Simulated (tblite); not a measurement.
Compound: C3H5O2S (doublet state).
Atom-mapped SMILES: `[CH2:1]=[C:2][S:3]([CH3:4])(=[O:5])=[O:6]` (hydrogens: H7, H8 on C1; H9, H10, H11 on C4)

Cartesian coordinates in Å at the GFN2-xTB level; atoms count from 1:
```xyz
11
C3H5O2S angstrom
C      2.2386    0.4328    0.1396
C      0.9511    0.4678    0.2600
S     -0.2991   -0.6774   -0.2455
C     -1.8259    0.2838   -0.1162
O     -0.0546   -0.9902   -1.6313
O     -0.3352   -1.7523    0.7094
H      2.8660    1.2275    0.5198
H      2.7877   -0.3731   -0.3460
H     -1.7490    1.1174   -0.8023
H     -2.6591   -0.3557   -0.3816
H     -1.9149    0.6220    0.9079
```

Method: GFN2-xTB as coded in tblite; computed harmonic values from a numerical Hessian at the method's own geometry, unscaled. This tight-binding method is rough: wavenumbers can miss measured ones by several per cent, in bad cases by 10 to 20. One conformer, not necessarily the lowest. Open shells enter through the occupations alone, without spin polarisation, and single modes of such species can be off by tens of per cent.

Harmonic wavenumbers (cm⁻¹): 40.5, 118.8, 137.0, 256.4, 269.6, 290.9, 423.5, 447.8, 481.7, 610.7, 723.2, 840.3, 859.3, 885.1, 896.8, 1092.2, 1232.6, 1265.4, 1318.2, 1418.6, 1424.2, 1740.7, 2913.2, 3040.6, 3064.0, 3082.6, 3091.0.

A = 4674, B = 2449, C = 2372 MHz; mass 105.001 u (most abundant isotopes); point group C1, symmetry number 1; spin multiplicity 2.

**Question.** Zero-point energy?

**Answer.** Half the sum of the wavenumbers: 15982 cm⁻¹ = 45.70 kcal/mol.

**Question.** Give the ideal-gas entropy at 500 K and 1 bar in the rigid-rotor, harmonic-oscillator model (classical rotation).

**Answer.** Translation 42.46, rotation 28.41, vibration 32.59, spin (R ln 2) 1.38: S = 104.8 cal/(mol K).

**Question.** And Cp and H(500 K) − H(0)?

**Answer.** Cp = 37.20 cal/(mol K), of which vibrations give 29.25 (their classical limit is 27 R = 53.7); H(500 K) − H(0) = 12.13 kcal/mol without the zero-point energy, 8.15 from vibrations.

**Question.** How do the functions run with temperature in this model?

**Answer.** 
| T (K) | S (cal/(mol K)) | Cp (cal/(mol K)) | H − H(0) (kcal/mol) | G − H(0) (kcal/mol) | ln q(vib) |
| --- | --- | --- | --- | --- | --- |
| 100 | 65.3 | 15.2 | 1.13 | -5.40 | 1.23 |
| 200 | 78.1 | 22.2 | 3.01 | -12.60 | 3.00 |
| 300 | 88.2 | 28.1 | 5.53 | -20.92 | 4.78 |
| 800 | 124.3 | 45.4 | 24.63 | -74.79 | 12.81 |
| 1000 | 134.8 | 48.9 | 34.07 | -100.72 | 15.55 |

q(vib) and H(0) count from the zero-point level.

**Question.** Which modes carry the vibrational entropy at 500 K?

**Answer.** 40.5 cm⁻¹: 6.26; 118.8 cm⁻¹: 4.13; 137.0 cm⁻¹: 3.85; 256.4 cm⁻¹: 2.64; 269.6 cm⁻¹: 2.54; 290.9 cm⁻¹: 2.40 cal/(mol K); the other 21 give 10.77 together.

**Question.** Blend soft modes into free rotors: weight 1/[1 + (100 cm⁻¹/ν̃)⁴] for the oscillator and the rest for a rotor with moment μB/(μ + B), μ = h/(8π²ν), B = 10⁻⁴⁴ kg m². What vibrational entropy results?

**Answer.** 30.15 cal/(mol K) in place of 32.59, which changes −T·S at 500 K by +1.22 kcal/mol.

Hindered rotation and anharmonicity are outside this model. Other conformers, if any are populated, would add a mixing term that is left out. The structure is chiral; the term R ln 2 for an equal mix with its mirror image is left out.

The run took 0.2 s wall on one thread, Arm Neoverse V2 (aarch64), shared host with 96 logical CPUs at a one-minute load of 72. This covers the Hessian and the dipole derivatives.
